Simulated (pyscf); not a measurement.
# Elimination: H₃C–SiH₂–Cl → H₂C=SiH₂ + hydrogen chloride (HCl)

Gas phase, singlet surface, charge 0. Bonds broken: C1–H4, Si2–Cl3. Bonds formed: Cl3–H4. PySCF, gas phase, ωB97X-D3(BJ)/def2-SVP geometries. MP2 and CC: frozen core, UHF for open shells. ΔMP2 is the change of the MP2 total energy from the triple- to the quadruple-zeta basis.

Transition state (Å):

```xyz
8

C      0.3338     0.5321     0.0339
Si    -0.1118    -1.0927     0.4251
Cl    -2.6224     0.0987     0.7270
H     -1.3101     0.6197     0.3591
H      0.4408     0.8496    -1.0090
H      0.8123     1.1780     0.7780
H     -0.5428    -2.0754    -0.5949
H     -0.0449    -1.6349     1.8012
```

One imaginary mode, 954i cm⁻¹; descent along it reached the two sides named, in the forms told below.

```csv
bond,change,reactant side (Å),saddle,product side
C1–H4,breaks,1.101,1.678,2.357
Si2–Cl3,breaks,2.076,2.8,3.7
Cl3–H4,forms,3.1,1.459,1.297
```

Electronic energies relative to the reactant's lowest minimum found (kcal/mol):

```csv
level,barrier,reaction energy,reverse barrier
ωB97X-D3(BJ)/def2-TZVP,85.7,+83.9,1.8
PBE/def2-TZVP,74.2,+75.1,-0.9
r²SCAN/def2-TZVP,79.5,+79.6,0.0
B3LYP-D3(BJ)/def2-TZVP,79.2,+77.3,2.0
PBE0-D3(BJ)/def2-TZVP,80.5,+81.0,-0.5
M06-2X/def2-TZVP,83.2,+80.6,2.6
ωB97M-D3(BJ)/def2-TZVP,82.5,+79.2,3.2
HF/def2-TZVP,96.9,+81.6,15.3
MP2/def2-QZVPP,83.0,+80.1,2.9
CCSD/def2-TZVPP,86.4,+77.0,9.3
CCSD(T)/def2-TZVPP,83.4,+75.8,7.6
CCSD(T)/def2-TZVPP + ΔMP2(QZVPP),83.3,+76.7,6.6
```

With CCSD(T)/def2-TZVPP + ΔMP2(QZVPP) energies and thermal terms (ideal gas, 1 atm, RRHO with modes under 100 cm⁻¹ raised to 100, one conformer, R ln 2 for chiral ones without a mode under 150 cm⁻¹), in kcal/mol:

| T (K) | ΔH‡ | ΔG‡ | ΔH | ΔG |
|---|---|---|---|---|
| 298 | 78.1 | 78.0 | +72.7 | +63.1 |
| 600 | 78.3 | 77.7 | +72.9 | +53.3 |
| 900 | 78.4 | 77.4 | +72.6 | +43.6 |
| 1200 | 78.4 | 77.1 | +72.1 | +34.0 |

On the reactant side the descent keeps the saddle's mirror plane and ends with the methyl group eclipsed, at the top of its rotation and not in a minimum, 1.6 kcal/mol over the staggered minimum and 84.1 kcal/mol under the saddle at ωB97X-D3(BJ). On the product side the descent ends in a complex, 4.7 kcal/mol under the separated species and 6.5 kcal/mol under the saddle at ωB97X-D3(BJ)/def2-TZVP. At PBE, PBE0-D3(BJ) the saddle lies under the separated products, which points to a path from their complex (located at ωB97X-D3(BJ) alone), and parting the products costs more than the saddle. The same reactants have a lower exit, to H₃C–Si:–Cl [singlet] + H₂ (barrier +70.8 kcal/mol at ωB97M-D3(BJ), against +82.5 kcal/mol here). This is the saddle that the search found; another between the same sides may lie lower. The CCSD(T) − MP2 part came from the unnamed code, without density fitting, on the same reference.
